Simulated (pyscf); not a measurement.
Four-centre exchange: O=PH (SMILES O=P) + PH₃ (SMILES P) → O=PH (SMILES O=P) + PH₃ (SMILES P)

Gas phase, singlet surface, charge 0. Bonds broken: P2–H5, H3–P4. Bonds formed: P2–H3, P4–H5. Optimised with ωB97X-D3(BJ)/def2-SVP in PySCF. MP2 and CC: frozen core, UHF for open shells. ΔMP2 is the change of the MP2 total energy from the triple- to the quadruple-zeta basis.

Transition state (Å):

```xyz
7

O      0.7184     1.6406     0.3105
P      0.3715     0.7813    -0.8516
H     -1.0849     0.3286    -0.8848
P     -1.0425    -1.3440    -0.0572
H      0.6159    -0.7077    -0.6274
H     -0.1848    -1.6530     1.0387
H     -1.9251    -0.5932     0.7732
```

One imaginary mode, 901i cm⁻¹; descent along it reached the two sides named.

| bond | change | reactant side (Å) | saddle | product side |
|---|---|---|---|---|
| P2–H5 | breaks | 1.470 | 1.526 | 2.9 |
| H3–P4 | breaks | 1.427 | 1.867 | 3.6 |
| P2–H3 | forms | 2.9 | 1.526 | 1.470 |
| P4–H5 | forms | 3.6 | 1.866 | 1.427 |

Electronic energies relative to the separated reactants (kcal/mol):

```csv
level,barrier,reaction energy,reverse barrier
ωB97X-D3(BJ)/def2-TZVP,21.4,0.0,21.4
PBE/def2-TZVP,10.2,0.0,10.2
r²SCAN/def2-TZVP,11.4,0.0,11.4
B3LYP-D3(BJ)/def2-TZVP,18.3,0.0,18.3
PBE0-D3(BJ)/def2-TZVP,13.5,0.0,13.5
M06-2X/def2-TZVP,21.6,0.0,21.6
ωB97M-D3(BJ)/def2-TZVP,23.3,0.0,23.3
HF/def2-TZVP,43.7,0.0,43.7
MP2/def2-QZVPP,21.0,0.0,21.0
CCSD/def2-TZVPP,28.7,0.0,28.7
CCSD(T)/def2-TZVPP,24.5,0.0,24.5
CCSD(T)/def2-TZVPP + ΔMP2(QZVPP),23.1,0.0,23.1
```

With CCSD(T)/def2-TZVPP + ΔMP2(QZVPP) energies and thermal terms (ideal gas, 1 atm, RRHO with modes under 100 cm⁻¹ raised to 100, one conformer, R ln 2 for chiral ones without a mode under 150 cm⁻¹), in kcal/mol:

```csv
T (K),ΔH‡,ΔG‡,ΔH,ΔG
298,23.3,33.9,0.0,0.0
600,23.6,44.5,0.0,0.0
900,24.2,54.9,0.0,0.0
1200,24.9,65.0,0.0,0.0
```

The same reactants have a lower exit, to HO–PH–PH₂ (barrier +16.6 kcal/mol at ωB97M-D3(BJ)/def2-TZVP, against +23.3 kcal/mol here). This is the saddle that the search found; another between the same sides may lie lower. The CCSD(T) − MP2 part came from the unnamed code, without density fitting, on the same reference.
